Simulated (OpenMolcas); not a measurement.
**A workflow on SF2 (sulfur difluoride)**

Aim: the energy (HF/ANO-XS-MB), then the excited states (CASSCF(2,2)/ANO-XS-VDZ), then the vertical excitations (CASPT2(2,2)/ANO-XS-VDZ) of SF2 (sulfur difluoride). 

Program for the calculation: OpenMolcas 26.06.

### 1 Starting point

SF2 has 3 atoms, charge 0, and is taken as a singlet. As SMILES, `FSF`. The shape is that of a PBE0-D4/def2-TZVP optimisation.

Bond lengths: F1–S2 1.590 Å, S2–F3 1.590 Å. Angles: F1–S2–F3 98.6°.

### 2 The energy at HF/ANO-XS-MB (DKH2) (run 1)

step1.input reads:

```
* F2S Hartree-Fock

&GATEWAY
  Coord
  3
  angstrom
  F        0.440140       1.116450       0.365400
  S       -0.601990       0.126530      -0.315250
  F        0.161840      -1.242970      -0.050150
  Basis=ANO-XS-MB
  Group=NoSym

&SEWARD
  Relativistic=R02E00

&SCF
  PrOrbitals=0
```

The run is started by

```bash
$ export MOLCAS_MEM=1860
$ pymolcas step1.input > step1.log
```

The log of the run:

```text
--- Start Module: gateway ---
[...]
--- Stop Module: gateway /rc=_RC_ALL_IS_WELL_ ---
--- Start Module: seward ---
[...]
      Basis functions           19
--- Stop Module: seward /rc=_RC_ALL_IS_WELL_ ---
--- Start Module: scf ---
[...]
       Convergence after   8 Iterations
[...]
::    Total SCF energy                               -597.3782947532
[...]
      Total spin, S                                     0.0000000000
[...]
      Total electronic charge=   34.000000
      Total            charge=   -0.000000
[...]
      Dipole Moment (debye):
      Origin of the operator (angstrom)=   -0.1116    0.0235   -0.0585
                   X= -2.0822E+00               Y=  4.3763E-01               Z= -1.0904E+00           Total=  2.3908E+00
      Quadrupole Moment (debye*angstrom):
[...]
--- Stop Module: scf /rc=_RC_ALL_IS_WELL_ ---
[...]
```

It took 1.5 s on 1 thread of Arm Neoverse V2, shared host; peak memory 0.37 GiB.

### 3 The vertical excitations at CASSCF(2,2)/ANO-XS-VDZ (DKH2, 3 states averaged) (run 2)

step2.input reads:

```
&gateway
  coord
  3
  angstrom
  F        0.440140       1.116450       0.365400
  S       -0.601990       0.126530      -0.315250
  F        0.161840      -1.242970      -0.050150
  basis=ANO-XS-MB
  group=NoSym

&seward
  relativistic=R02E00

&rasscf
  fileorb=$CurrDir/step1.ScfOrb
  spin=1
  nactel=2 0 0
  inactive=16
  ras2=2
  ciroot=3 3 1
  orblisting=Nothing
>>> COPY $Project.RunFile RUNFIL1
>>> COPY $Project.RasOrb INPORB

&gateway
  coord
  3
  angstrom
  F        0.440140       1.116450       0.365400
  S       -0.601990       0.126530      -0.315250
  F        0.161840      -1.242970      -0.050150
  basis=ANO-XS-VDZ
  group=NoSym

&seward
  relativistic=R02E00
>>> COPY $Project.RunFile RUNFIL2

&expbas

&rasscf
  fileorb=$Project.ExpOrb
  spin=1
  nactel=2 0 0
  inactive=16
  ras2=2
  ciroot=3 3 1
  orblisting=Nothing
```

The run is started by

```bash
$ export MOLCAS_MEM=1860
$ pymolcas step2.input > step2.log
```

The log of the run:

```text
--- Start Module: gateway ---
[...]
--- Stop Module: gateway /rc=_RC_ALL_IS_WELL_ ---
[...]
      Basis functions           19
[...]
      Number of active orbitals                  2
[...]
      Spin quantum number                      0.0
[...]
      Active orbitals                            2
[...]
      Number of CSFs                             3
[...]
      Number of root(s) required                 3
[...]
      Convergence after 10 iterations
[...]
      Natural orbitals and occupation numbers for root  1
      sym 1:   1.996134   0.003866
      Natural orbitals and occupation numbers for root  2
      sym 1:   1.000000   1.000000
      Natural orbitals and occupation numbers for root  3
      sym 1:   0.003866   1.996134
      ************************************************************************************************************************
      *                                                    Final results                                                     *
[...]
::    RASSCF root number  1 Total energy:   -597.37837808
::    RASSCF root number  2 Total energy:   -597.18259159
::    RASSCF root number  3 Total energy:   -596.94407138
[...]
      Basis functions           31
[...]
--- Start Module: expbas ---
[...]
--- Start Module: rasscf ---
[...]
      Convergence after 12 iterations
[...]
      Natural orbitals and occupation numbers for root  1
      sym 1:   0.005288   1.994712
      Natural orbitals and occupation numbers for root  2
      sym 1:   1.000000   1.000000
      Natural orbitals and occupation numbers for root  3
      sym 1:   1.994712   0.005288
[...]
::    RASSCF root number  1 Total energy:   -597.46298763
::    RASSCF root number  2 Total energy:   -597.29000092
::    RASSCF root number  3 Total energy:   -597.07191369
[...]
      Total electronic charge=   34.000000
      Total            charge=   -0.000000
[...]
```

It took 5.1 s on 1 thread of Arm Neoverse V2, shared host; peak memory 0.37 GiB.

The roots found:

| excited state | energy (eV) |
| --- | --- |
| 1 | 4.707 |
| 2 | 10.642 |

### 4 The excited states at CASPT2(2,2)/ANO-XS-VDZ (DKH2, ipea shift 0.25 Eh, pt2 variant MS, 3 states averaged) (run 3)

step3.inp reads:

```
* F2S CASPT2

&GATEWAY
  Coord
  3
  angstrom
  F        0.440140       1.116450       0.365400
  S       -0.601990       0.126530      -0.315250
  F        0.161840      -1.242970      -0.050150
  Basis = ANO-XS-VDZ
  Group = NoSym

&SEWARD
  Relativistic = R02E00

&RASSCF
  FileOrb = $CurrDir/step2.RasOrb
  Spin = 1
  Nactel = 2 0 0
  Inactive = 16
  Ras2 = 2
  CIRoot = 3 3 1
  OrbListing = Nothing

&CASPT2
  Multistate = all
  Imaginary = 0.2

&RASSI
  NrOfJobIphs = 1 all
  IphNames
  JOBMIX
  EJob
```

The run is started by

```bash
$ export MOLCAS_MEM=1860
$ pymolcas step3.inp > step3.log
```

The log of the run:

```text
[...]
      Basis functions           31
[...]
      Number of active orbitals                  2
[...]
      Spin quantum number                      0.0
[...]
      Active orbitals                            2
[...]
      Number of CSFs                             3
[...]
      Number of root(s) required                 3
[...]
      Convergence after  4 iterations
[...]
      printout of CI-coefficients larger than  0.05 for root  1
      energy=    -597.462988
      conf/sym  11     Coeff  Weight
             1  20  -0.05142 0.00264
             3  02   0.99868 0.99736
[...]
      Natural orbitals and occupation numbers for root  1
      sym 1:   0.005288   1.994712
      Natural orbitals and occupation numbers for root  2
      sym 1:   1.000000   1.000000
      Natural orbitals and occupation numbers for root  3
      sym 1:   1.994712   0.005288
      ************************************************************************************************************************
      *                                                    Final results                                                     *
[...]
::    RASSCF root number  1 Total energy:   -597.46298765
::    RASSCF root number  2 Total energy:   -597.29000092
[...]
::    MS-CASPT2 Root  3     Total energy:   -597.39817401
[...]
::    RASSI State    1     Total energy:    -597.75568423181653
::    RASSI State    2     Total energy:    -597.59614563509763
::    RASSI State    3     Total energy:    -597.39817401288815
[...]
  SPIN-FREE ENERGIES:
  (Shifted by EMIN (a.u.) =       -597.7556842318)
 SF State       Relative EMIN(au)   Rel lowest level(eV)    D:o, cm**(-1)
     1             0.0000000000        0.0000000000              0.0000
     2             0.1595385967        4.3412663765          35014.6747
     3             0.3575102189        9.7283486541          78464.4235
[...]
```

Wall time 2.6 s (1 thread of Arm Neoverse V2, shared host); peak memory 0.37 GiB.

The roots found:

| excited state | energy (eV) | strength |
| --- | --- | --- |
| 1 | 4.341 | 0.0000 |
| 2 | 9.728 | 0.0000 |

### 5 Summary of results

| quantity | value |
| --- | --- |
| run 1, HF/ANO-XS-MB: total energy | -597.37829 Eh |
| run 1, HF/ANO-XS-MB: dipole moment | 2.39 D |
| run 1, HF/ANO-XS-MB: HOMO energy | -12.61 eV |
| run 1, HF/ANO-XS-MB: LUMO energy | 2.46 eV |
| run 1, HF/ANO-XS-MB: HOMO–LUMO gap | 15.06 eV |
| run 2, CASSCF(2,2)/ANO-XS-VDZ: energy of the lowest of 3 roots | -597.46299 Eh |
| run 2, CASSCF(2,2)/ANO-XS-VDZ: dipole moment (CASSCF density) | 2.50 D |
| run 2, CASSCF(2,2)/ANO-XS-VDZ: lowest excitation energy within this active space | 4.71 eV |
| run 3, CASPT2(2,2)/ANO-XS-VDZ: energy of the lowest of 3 roots | -597.75568 Eh |
| run 3, CASPT2(2,2)/ANO-XS-VDZ: dipole moment (CASSCF density) | 2.50 D |
| run 3, CASPT2(2,2)/ANO-XS-VDZ: lowest excitation energy within this active space | 4.34 eV |

In words: Mulliken charges (run 1, HF/ANO-XS-MB) run from -0.49 on F1 to +0.98 on S2; they depend strongly on the basis. The orbitals (run 2, CASSCF(2,2)/ANO-XS-VDZ) are averaged over several states, so each root lies above its own optimum (it can stand above Hartree-Fock), and forces and dipoles share that bias. 
